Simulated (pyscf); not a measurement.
Single points on ωB97X-D3(BJ)/def2-SVP structures (PySCF, gas phase).

Problem. Estimate by transition-state theory (the high-pressure limit) the rate constant of O=Hf=O (SMILES [O]=[Hf]=[O]) + H₂ (SMILES [H][H]) → HO–Hf–OH (SMILES [OH][Hf][OH]) [singlet] (singlet surface; H–H broken, H–O, H–O formed) at 1200 K, with ωB97M-D3(BJ)/def2-TZVP energies (ideal gas, 1 atm, RRHO with modes under 100 cm⁻¹ raised to 100, one conformer, R ln 2 for chiral ones without a mode under 150 cm⁻¹; no tunnelling).

Solution. The electronic barrier is 50.2 kcal/mol and the thermal terms add +32.3, so ΔG‡ = 82.5 kcal/mol. With k_BT/h = 2.50e+13 s⁻¹ and RT = 2.385 kcal/mol, and a volume of 1.64e-19 cm³ per molecule at 1 atm, k = 3.8e-21 cm³ molecule⁻¹ s⁻¹. The product is born with the 108 kcal/mol of the reverse barrier and needs collisions to keep. Wigner's tunnelling factor for 2885i cm⁻¹ would be 1.50, likely too low at so high a frequency. A shift of 1 kcal/mol in the barrier changes k by a factor 1.5. From the product side, [O=Hf–OH]• + H• lies, by one bond made or cut, 35.5 kcal/mol under this saddle at ωB97M-D3(BJ)/def2-TZVP. The other spin state of HO–Hf–OH [singlet] is not in these data. One saddle was located; it need not be the lowest between these sides. A restricted solution here is unstable towards spin polarisation, so biradical character is likely and single-reference numbers are less safe. Elements past Kr carry the def2 core potentials, without spin-orbit coupling.
